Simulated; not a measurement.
in.yaml

```yaml
crystal:
  periodic: [false, false, false]
  atoms:
    - {symbol: Si, position_ang: [0.000000, 0.000000, 0.000000]}
    - {symbol: B, position_ang: [0.000000, 0.000000, 2.370000]}
basis:
  gaussian: {orbitals: cc-pVTZ}
magnetization: {spin_polarized: false, initial_magnetization: 1}
correlation: {method: sc_nevpt2, electrons: outside_noble_gas, active_space: {window: {electrons: 4, orbitals: 3}}}
```

```sh
$ dft run in.yaml --threads 1 --pin off --events-out ev --progress --plain --max-ram 2393MiB
```

Task: How does this run end?

Result: Stopped by an error. The input was made wrong on purpose (impossible active window), so the run isn't a sound calculation of what was asked.
```
388 factors; integrals over basis functions are off by at most 1.1e-3 eV
mean field evaluation 1: about -8525.9827 eV, gradient 7.5e0 eV
mean field evaluation 2: about -8525.9827 eV, gradient 7.5e0 eV
mean field evaluation 4: about -8526.4362 eV, gradient 1.1e0 eV
mean field evaluation 8: about -8526.4684 eV, gradient 4.0e-1 eV
mean field evaluation 16: about -8526.5458 eV, gradient 1.4e-1 eV
mean field evaluation 32: about -8526.4185 eV, gradient 3.4e0 eV
mean field evaluation 64: about -8526.9557 eV, gradient 7.8e0 eV
mean field evaluation 96: about -8527.5400 eV, gradient 5.6e0 eV
mean field evaluation 128: about -8526.5467 eV, gradient 2.7e-4 eV
mean field evaluation 160: about -8526.4423 eV, gradient 1.2e-2 eV
mean field -8528.12880714 eV, -313.4029530889 hartree, gradient 1.9e-6 eV, S^2 0.750000; 13 other end points of the search recorded, 0 dependent functions left out
reference -8528.12880714 eV, -313.4029530889 hartree; 10, 9 occupied and 54, 55 virtual orbitals, 388 factors
Error: 4 electrons in 3 orbitals form no window around the highest filled level of the reference
```

The run behind this (2 atoms in its input) lasted 2.4 s of wall time on one thread of Arm Neoverse V1. The host was shared with other jobs. The program was a development build.
